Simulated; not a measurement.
# Volume per atom (Å³) in related cells

A. TiB2 (P6/mmm)
B. ZrB2 (P6/mmm)

Plane-wave PAW calculations with the program, its PAW set soft_1. Each column's cells are at rest at that level. No structure search was made; lower ones may exist.

```csv
system,PBE,r2SCAN (own geometry)
A,8.56,8.52
B,10.28,10.29
```

With PBE the value of B exceeds that of A by 1.72 Å³. With r2SCAN (own geometry) the value of B exceeds that of A by 1.77 Å³.
